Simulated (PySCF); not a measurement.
Compound: β–propiolactone, C3H4O2.
Z-matrix (Å and degrees, PBE0-D3(BJ)/def2-SVP geometry), rows numbered from 1:
```
O 
C   1  1.1850
C   2  1.5223  1  137.80
C   3  1.5279  2   83.08  1   179.92
O   2  1.3603  1  128.05  3  -179.95
H   3  1.0986  2  114.02  1   -63.71
H   3  1.0986  2  114.22  1    63.50
H   4  1.0994  3  116.25  2  -113.69
H   4  1.0994  3  116.36  2   114.04
```

Computed, not measured: TDDFT PBE0/def2-SVPD, vertical, gas phase, core orbitals frozen in the response in PySCF 2.14.0, density-fitted response routines.

Frontier orbitals with the atoms that hold most of them (Löwdin shares over 4%, at most four atoms; ? is withheld):

```csv
orbital,ε (eV),atoms
HOMO-3,-11.47,"O1 29%, C4 19%, C3 16%, C2 16%"
HOMO-2,-10.50,"O5 40%, C3 21%, C4 20%, O1 6%"
HOMO-1,-8.99,?
HOMO,?,"O1 59%, O5 14%, C3 12%, C2 12%"
LUMO,-0.02,?
LUMO+1,0.47,"C4 23%, C3 20%, C2 11%, H8 10%"
LUMO+2,1.16,"C2 17%, H9 14%, H8 14%, O5 13%"
```

(1) Which atoms hold the HOMO-1, and with what shares?

(2) Give the leading atoms of the LUMO.

(3) What is the HOMO energy, and the HOMO–LUMO gap?

## Answers

(1) O5 (bonded to 2 C) 42%; O1 (bonded to C) 28%; C4 (bonded to C, O and 2 H) 11%; C2 (bonded to C and 2 O) 7%. By element: oxygen 70%, carbon 17% or more.

(2) C2 (bonded to C and 2 O) 35%; O1 (bonded to C) 27%; O5 (bonded to 2 C) 16%; C3 (bonded to 2 C and 2 H) 11%. By element: carbon 46% or more, oxygen 43%.

(3) ε(HOMO) = -8.35 eV; the gap is 8.33 eV (0.3062 hartree).

Q: The HOMO–LUMO gap is 8.33 eV. Where does the response calculation put the lowest singlet, and from which orbitals?

A: S1 is at 6.02 eV (f = 0.0006), 2.31 eV below the gap, made of HOMO→LUMO (98%). Without the coupling terms of the response equations the lowest excitation would equal the gap.

Q: Give energy, strength and leading configuration of S1, S2, S3, S4 and S6, and follow the Löwdin shares of the leading atoms from the occupied to the empty orbital.

A: 
- S1 (6.02 eV, f 0.0006), HOMO→LUMO (98%): O1 59% → 27%, O5 14% → 16%, C2 12% → 35%
- S2 (7.70 eV, f 0.036), HOMO→LUMO+1 (88%): O1 59% → at most 10%, O5 14% → at most 10%, C4 at most 5% → 23%, C3 12% → 20%
- S3 (7.91 eV, f 0.052), HOMO-1→LUMO (74%): O5 42% → 16%, O1 28% → 27%, C2 7% → 35%
- S4 (8.23 eV, f 0.0082), HOMO-1→LUMO+1 (95%): O5 42% → at most 10%, O1 28% → at most 10%, C4 11% → 23%, C3 at most 7% → 20%
- S6 (8.61 eV, f 0.0007), HOMO-2→LUMO (92%): O5 40% → 16%, C3 21% → 11%, C2 at most 6% → 35%, O1 6% → 27%

Löwdin shares depend on the basis, the more so with diffuse functions.

Timing: the TDDFT PBE0/def2-SVPD run behind this (9 atoms in its input) took 43 s on one thread (processor not recorded).
